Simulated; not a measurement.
## Redistribution: C4H10O + CHCl2F → C3H7FO + C2H4Cl2

Gas-phase species: C4H10O `CCCOC`, singlet; CHCl2F `FC(Cl)Cl`, singlet; C3H7FO (2-fluoroethyl methyl ether) `COCCF`, singlet; C2H4Cl2 (1,1-dichloroethane) `CC(Cl)Cl`, singlet. The partners trade CH3 for F; both sit on C, so the bond types are kept.

Shapes, held fixed at every level: PBE0-D4/def2-TZVP. Flexible molecules stand in one conformer, not always the lowest. Programs: an electronic-structure code. Electronic energies: no zero-point or thermal term.

```json
{"level": "r2SCAN-D4/def2-TZVPP", "kind": "meta-GGA", "ΔE (kJ/mol)": "-1.7", "less CCSD(T)/CBS estimate": "+7.4", "core time (sum over the molecules)": "50 s"}
{"level": "B3LYP-D4/def2-TZVPP", "kind": "global hybrid", "ΔE (kJ/mol)": "-7.3", "less CCSD(T)/CBS estimate": "+1.8", "core time (sum over the molecules)": "48 s"}
{"level": "PBE0-D4/def2-TZVPP", "kind": "global hybrid", "ΔE (kJ/mol)": "-3.6", "less CCSD(T)/CBS estimate": "+5.5", "core time (sum over the molecules)": "30 s"}
{"level": "wB97M-V/def2-TZVPP", "kind": "range-separated hybrid", "ΔE (kJ/mol)": "-5.5", "less CCSD(T)/CBS estimate": "+3.6", "core time (sum over the molecules)": "1.9 min"}
{"level": "B2PLYP/def2-TZVPP", "kind": "double hybrid", "ΔE (kJ/mol)": "-7.0", "less CCSD(T)/CBS estimate": "+2.1", "core time (sum over the molecules)": "62 s"}
{"level": "CCSD(T)/def2-TZVPP", "kind": "coupled cluster or CI", "ΔE (kJ/mol)": "-7.4", "less CCSD(T)/CBS estimate": "+1.7", "core time (sum over the molecules)": "–"}
{"level": "CCSD(T)/CBS estimate", "kind": "coupled cluster or CI", "ΔE (kJ/mol)": "-9.1", "less CCSD(T)/CBS estimate": "0.0", "core time (sum over the molecules)": "–"}
```

The highest level, CCSD(T)/CBS estimate, gives ΔE = -9.1 kJ/mol; the levels span -9.1 to -1.7. The column of differences is taken from that level and isn't an error. No measured value is set beside it here. The CBS estimate extrapolates MP2 from def2-TZVPP and def2-QZVPP and adds CCSD(T) − MP2 in the triple-zeta set, cores frozen. Core time is wall time times threads, on shared x86 and Arm servers, and rough.

Timing: 31 timed runs behind this (inputs of 5 to 15 atoms) took 1.4 s to 4 min of wall time each (median 6 s), on 2 to 4 threads of various AMD EPYC and Arm Neoverse processors (where recorded). For example: PBE0-D4/def2-TZVPP single point (4 runs), 1.4 to 3.3 s each; r2SCAN-D4/def2-TZVPP single point (4 runs), 2.1 to 6 s each; MP2/def2-QZVPP single point (4 runs), 11 to 22 s each; CCSD(T)/def2-TZVPP single point (4 runs), 13 s to 4 min each. The times give a sense of scale, and aren't a controlled comparison. Some hosts were shared with other jobs. The program was a development build.
